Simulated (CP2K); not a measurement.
# O2F (SMILES [O]OF) at UPade/SZV-MOLOPT-SR-GTH (core potential)

Aim: the energy change on altering one bond length of O2F at UPade/SZV-MOLOPT-SR-GTH (core potential), from 2 runs. 

The calculation is run with CP2K 2026.2.

2 further runs of the same task are left out: 1 that didn't finish, 1 set aside as unsound or not needed.

## Step 1: The molecule

O2F has 3 atoms, charge 0, and is taken as a doublet. SMILES: `[O]OF`. The shape is that of a PBE0-D4/def2-TZVP optimisation.

Bond lengths: O1–O2 1.181 Å. A long bond or contact: O2–F3 1.573 Å.

## Step 2: A single-point energy at UPade/SZV-MOLOPT-SR-GTH (core potential)

The input, mol.inp:

```
&GLOBAL
  PROJECT mol
  RUN_TYPE ENERGY
  PRINT_LEVEL MEDIUM
&END GLOBAL

&FORCE_EVAL
  METHOD QUICKSTEP
  &DFT
    BASIS_SET_FILE_NAME BASIS_MOLOPT
    POTENTIAL_FILE_NAME GTH_POTENTIALS
    MULTIPLICITY 2
    UKS T
    &QS
      METHOD GPW
      EPS_DEFAULT 1.0E-10
    &END QS
    &MGRID
      CUTOFF 400
      REL_CUTOFF 50
      NGRIDS 4
    &END MGRID
    &POISSON
      PERIODIC NONE
      POISSON_SOLVER MULTIPOLE
    &END POISSON
    &SCF
      SCF_GUESS ATOMIC
      EPS_SCF 1.0E-06
      MAX_SCF 80
      ADDED_MOS 3
      &DIAGONALIZATION
        ALGORITHM STANDARD
      &END DIAGONALIZATION
      &MIXING
        METHOD PULAY_MIXING
        ALPHA 0.3
        NBUFFER 4
      &END MIXING
    &END SCF
    &XC
      &XC_FUNCTIONAL PADE
      &END XC_FUNCTIONAL
    &END XC
    &PRINT
      &MOMENTS
        PERIODIC F
        REFERENCE COM
        MAX_MOMENT 1
      &END MOMENTS
      &MO ON
        ENERGIES T
        OCCUPATION_NUMBERS T
        NDIGITS 6
        &EACH
          QS_SCF 0
        &END EACH
        ADD_LAST NUMERIC
      &END MO
      &HIRSHFELD OFF
      &END HIRSHFELD
    &END PRINT
  &END DFT
  &SUBSYS
    &CELL
      ABC 9 7.8 8.1
      PERIODIC NONE
    &END CELL
    &COORD
      UNIT bohr
      O      1.7638704    -0.5583007     0.9113015
      O      0.2518438     0.9408379     0.2417527
      F     -2.0156764    -0.3825373    -1.1530353
    &END COORD
    &TOPOLOGY
      &CENTER_COORDINATES
      &END CENTER_COORDINATES
    &END TOPOLOGY
    &KIND O
      BASIS_SET SZV-MOLOPT-SR-GTH-q6
      POTENTIAL GTH-PADE-q6
    &END KIND
    &KIND F
      BASIS_SET SZV-MOLOPT-SR-GTH-q7
      POTENTIAL GTH-PADE-q7
    &END KIND
  &END SUBSYS
&END FORCE_EVAL
```

The run is started by

```sh
$ OMP_NUM_THREADS=1 cp2k.psmp -i mol.inp > mol.out 2>&1
```

The log of the run:

```text
CP2K| version string:                                       CP2K version 2026.2
[...]
 GLOBAL| Method name                                                        CP2K
[...]
 GLOBAL| Run type                                                         ENERGY
[...]
 *** WARNING in qs_environment.F:2210 :: More added MOs requested than     ***
 *** available. The full set of unoccupied MOs will be used. Use           ***
 *** 'ADDED_MOS -1' to always use all available MOs and to get rid of this ***
[...]
 DFT| Spin unrestricted (spin-polarized) Kohn-Sham calculation               UKS
 DFT| Multiplicity                                                             2
[...]
 DFT| Charge                                                                   0
[...]
 FUNCTIONAL| PADE:
 QS| Method:                                                                 GPW
[...]
 QS| Density cutoff [a.u.]:                                                200.0
[...]
 QS| Relative density cutoff [a.u.]:                                        25.0
[...]
                             - Atoms:                                          3
[...]
                             - Spherical basis functions:                     12
[...]
 Number of electrons:                                                         10
[...]
     1 NoMix/Diag. 0.30E+00    0.3     0.32015919       -56.1359500082 -5.61E+01
[...]
    23 Pulay/Diag. 0.30E+00    0.5     0.00000030       -55.7946161446  1.95E-06
  *** SCF run converged in    23 steps ***
[...]
  Overlap energy of the core charge distribution:               0.00000000297462
  Self energy of the core charge distribution:               -145.27828148542756
  Core Hamiltonian energy:                                     40.32705268985336
  Hartree energy:                                              60.23169056803366
  Exchange-correlation energy:                                -11.07507792006378
  Total energy:                                               -55.79461614462970
[...]
  Ideal and single determinant S**2 :                    0.750000       0.758798
[...]
                     Mulliken Population Analysis
 #  Atom  Element  Kind  Atomic population (alpha,beta) Net charge  Spin moment
       1     O        1         3.288308     2.701746     0.009946     0.586562
       2     O        1         3.155424     2.744148     0.100428     0.411276
       3     F        2         3.556268     3.554106    -0.110375     0.002162
 # Total charge and spin       10.000000     9.000000    -0.000000     1.000000
[...]
  Dipole moment [Debye]
    X=  0.5029156E+00 Y=  0.1793235E+00 Z=  0.2969225E+00  Total=      0.6109370
 ENERGY| Total FORCE_EVAL ( QS ) energy [hartree]            -55.794616144629700
[...]
```

Run time: 13 s. Hardware: 1 thread of Arm Neoverse V1, shared host; peak memory 0.88 GiB.

## Step 3: The distorted shape, same level

The input, molecule.inp:

```
&FORCE_EVAL
    METHOD QS
    &DFT
        BASIS_SET_FILE_NAME BASIS_MOLOPT
        POTENTIAL_FILE_NAME GTH_POTENTIALS
        MULTIPLICITY 2
        SPIN_POLARIZED T
        &QS
            METHOD GPW
            EPS_DEFAULT 1.0E-10
        &END
        &MGRID
            CUTOFF 400
            REL_CUTOFF 50
            NGRIDS 4
        &END
        &POISSON
            PERIODIC NONE
            POISSON_SOLVER MULTIPOLE
        &END
        &SCF
            SCF_GUESS ATOMIC
            EPS_SCF 1.0E-06
            MAX_SCF 50
            &OT
                MINIMIZER CG
                PRECONDITIONER FULL_ALL
            &END
            &OUTER_SCF
                EPS_SCF 1.0E-06
                MAX_SCF 10
            &END
        &END
        &XC
            &XC_FUNCTIONAL PADE
            &END
        &END
        &PRINT
            &MOMENTS
                PERIODIC F
                REFERENCE COM
                MAX_MOMENT 1
            &END
            &MO_CUBES
                NLUMO 1
                NHOMO -1
                WRITE_CUBE F
            &END
            &HIRSHFELD OFF
            &END
        &END
    &END
    &SUBSYS
        &CELL
            ABC 9.1 7.9 8.1
            PERIODIC NONE
        &END
        &COORD
            O      1.053414    -0.414432     0.535384
            O      0.133270     0.497870     0.127930
            F     -1.066650    -0.202430    -0.610160
        &END
        &TOPOLOGY
            &CENTER_COORDINATES
            &END
        &END
        &KIND O
            BASIS_SET SZV-MOLOPT-SR-GTH-q6
            POTENTIAL GTH-PADE-q6
        &END
        &KIND F
            BASIS_SET SZV-MOLOPT-SR-GTH-q7
            POTENTIAL GTH-PADE-q7
        &END
    &END
&END
&GLOBAL
    PROJECT_NAME molecule
    RUN_TYPE ENERGY
    PRINT_LEVEL MEDIUM
&END
```

The run is started by

```sh
$ OMP_NUM_THREADS=1 cp2k.psmp molecule.inp > molecule.out
```

The log of the run:

```text
CP2K| version string:                                       CP2K version 2026.2
[...]
 GLOBAL| Method name                                                        CP2K
[...]
 GLOBAL| Run type                                                         ENERGY
[...]
 DFT| Spin unrestricted (spin-polarized) Kohn-Sham calculation               UKS
 DFT| Multiplicity                                                             2
[...]
 DFT| Charge                                                                   0
[...]
 FUNCTIONAL| PADE:
 QS| Method:                                                                 GPW
[...]
 QS| Density cutoff [a.u.]:                                                200.0
[...]
 QS| Relative density cutoff [a.u.]:                                        25.0
[...]
                             - Atoms:                                          3
[...]
                             - Spherical basis functions:                     12
[...]
 Number of electrons:                                                         10
[...]
     1 OT CG       0.15E+00    0.4     0.15366644       -55.3672833772 -5.54E+01
[...]
    28 OT CG       0.20E+00    0.5     0.00000091       -55.8713919943 -7.48E-11
  *** SCF run converged in    28 steps ***
[...]
  Overlap energy of the core charge distribution:               0.00000000000323
  Self energy of the core charge distribution:               -145.27828148542756
  Core Hamiltonian energy:                                     39.94379893372037
  Hartree energy:                                              60.43124458398094
  Exchange-correlation energy:                                -10.96815402654926
  Total energy:                                               -55.87139199427228
[...]
                     Mulliken Population Analysis
 #  Atom  Element  Kind  Atomic population (alpha,beta) Net charge  Spin moment
       1     O        1         3.319505     2.677391     0.003105     0.642114
       2     O        1         3.136086     2.776427     0.087487     0.359659
       3     F        2         3.544410     3.546182    -0.090592    -0.001773
 # Total charge and spin       10.000000     9.000000     0.000000     1.000000
[...]
  Dipole moment [Debye]
    X=  0.3941214E+00 Y=  0.1322826E+00 Z=  0.2318237E+00  Total=      0.4759965
[...]
 HOMO - LUMO gap [eV] :    2.164708
 ENERGY| Total FORCE_EVAL ( QS ) energy [hartree]            -55.871391994272280
[...]
```

Wall time 21 s (1 thread of Arm Neoverse V1, shared host); peak memory 0.54 GiB.

## Step 4: Results

Level: UPade/SZV-MOLOPT-SR-GTH (core potential).

| quantity | value |
| --- | --- |
| first shape: total energy | -55.79462 Eh |
| first shape: dipole moment | 0.61 D |
| first shape: HOMO energy (highest over α and β) | -8.76 eV |
| first shape: LUMO energy (lowest over α and β) | -7.28 eV |
| first shape: ⟨S²⟩ | 0.759 |
| distorted shape: total energy | -55.87139 Eh |
| distorted shape: dipole moment | 0.48 D |
| distorted shape: HOMO energy (highest over α and β) | -9.10 eV |
| distorted shape: LUMO energy (lowest over α and β) | -7.68 eV |
| distorted shape: ⟨S²⟩ | 0.760 |
| energy change with the O1–O2 bond stretched from 1.181 to 1.358 Å | -2.089 eV |

**Reading.** With the O1–O2 bond stretched from 1.181 to 1.358 Å the energy falls by 2.09 eV (48 kcal/mol). The first shape isn't relaxed at this level, so the change isn't measured from a minimum. The minimal basis adds a large error of its own.
